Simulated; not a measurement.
## C–Al–OH⁺, quartet: reading a ladder of total energies

Geometry: that of the C–Al–OH, triplet, kept fixed.

```yaml
atoms:
  - { symbol: C, position_ang: [0.0000, 0.0000, -2.5169] }
  - { symbol: Al, position_ang: [0.0000, 0.0000, -0.5756] }
  - { symbol: O, position_ang: [0.0000, 0.0000, 1.0721] }
  - { symbol: H, position_ang: [0.0000, 0.0000, 2.0203] }
```

Basis cc-pVDZ. Only valence electrons are correlated (noble-gas cores frozen), which leaves 13 electrons in 44 orbitals. R marks a restricted (for open shells ROHF) determinant, U an unrestricted one.

Full CI isn't at hand for all of this; UCCSDT(Q) serves as the reference, and is uncertain by about the last step of the cluster series.

Runs differ by some tens of microhartree through their thresholds and, for an open shell, their frozen cores, so steps under 0.03 kcal/mol mean nothing.

```
    level  total energy (hartree)
      UHF             -354.872601
     UMP2             -355.153379
    UCCSD             -355.175048
 UCCSD(T)             -355.182205
   UCCSDT             -355.183195
UCCSDT(Q)             -355.184078
```

What is the correlation energy at UCCSDT(Q), and what share of it do UMP2 and UCCSD recover?

E(corr) = -355.184078 − (-354.872601) = -0.311477 hartree = -8.476 eV. UMP2: -0.280778 / -0.311477 = 90.14 %. UCCSD: -0.302447 / -0.311477 = 97.10 %.

By how many kcal/mol does UCCSD(T) miss UCCSDT(Q) (1 hartree = 627.509 kcal/mol), and which steps make up the rest?

-355.182205 − (-355.184078) = 0.001873 hartree = 1.18 kcal/mol. Steps: UCCSDT − UCCSD(T) = -0.62, UCCSDT(Q) − UCCSDT = -0.55 kcal/mol. Differences between like states or geometries often cancel part of this.

Timing: 119 timed runs behind this (inputs of 4 atoms) took 0.39 s to 2.9 min of wall time each (median 4.2 s), on one thread of Arm Neoverse V2. For example: CCSD(T)/cc-pVDZ (14 runs), 1.6 to 19 s each; CCSDT(Q)/cc-pVDZ (14 runs), 23 s to 2.9 min each. Launch command: `dft run in.yaml --threads 1 --pin off --events-out ev --progress --plain --max-ram 2393MiB`. Each time covers all that its run computed. The hosts were shared, and the program was a development build.
